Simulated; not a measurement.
Wurtzite MgTe, relaxed (plane waves) with several semilocal functionals. Each gives its own volume and its own bulk modulus:

```
level          V0 (Å³/atom)  bulk modulus B0 (GPa)   ln V0   ln B0
-------------  ------------  ---------------------  ------  ------
PBEsol-D3(BJ)        32.136                  39.38  3.4700  3.6733
LDA                  32.301                  38.68  3.4751  3.6553
PBE-D3(BJ)           32.962                  37.50  3.4954  3.6243
rVV10                34.369                  34.94  3.5372  3.5536
revPBE               35.400                  31.82  3.5667  3.4601
RPBE                 35.665                  31.34  3.5742  3.4449
```

Fit a straight line to ln B0 against ln V0. What does it predict for PBE, whose volume is 34.484 Å³/atom?

With x = ln V0 and y = ln B0: means 3.51977 and 3.56858; Σ(Δx Δy) = -0.02253, Σ(Δx²) = 0.01054, so the slope is -2.14. At x = 3.5405 the line gives y = 3.56858 + (-2.14) × (3.5405 − 3.51977) = 3.5242, or 33.93 GPa. The run with PBE gives 33.89 GPa, -0.1 % from the line. The rows used scatter about it by up to 2.3 %, while the largest value lies 26 % above the smallest. For comparison, PBE's own equation of state has B′ = 4.2, the slope −d ln B/d ln V at a fixed functional; the two needn't agree, since functionals also differ at one volume.

The program's density-functional and Hartree–Fock values are scalar-relativistic unless marked +SOC, with PAW data made under PBE.

The program is a quantum-chemistry and plane-wave code.
